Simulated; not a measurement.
Input:

```yaml
crystal:
  periodic: [false, false, false]
  atoms:
    - { symbol: B, position_ang: [0.0, 0.0, 0.0] }
    - { symbol: "N", position_ang: [0.0, 0.0, 1.55] }
    - { symbol: H, position_ang: [-0.877, -0.2713, 2.08] }
    - { symbol: H, position_ang: [0.877, 0.2713, 2.08] }
    - { symbol: F, position_ang: [1.1431, 0.0, -0.66] }
    - { symbol: H, position_ang: [-1.0305, 0.0, -0.595] }
basis:
  gaussian: { orbitals: def2-SVP }
hamiltonian:
  xc: b3lyp
  dispersion: d4
relax:
  f_tol: 0.02
  max_steps: 40
```

Command:

```bash
$ dft run input.yaml --threads 1 --pin off --max-ram 2048MiB --backend cpu --events-out ev --progress --plain --runs-dir out
```

Hardware: 1 thread of Intel(R) Xeon(R) 6975P-C (Granite Rapids) (shared host).

**Question.** Roughly how long does this run take, and how much memory?

**Answer.** 8.4 s, with a peak of 0.14 GiB, for 7 ionic steps.
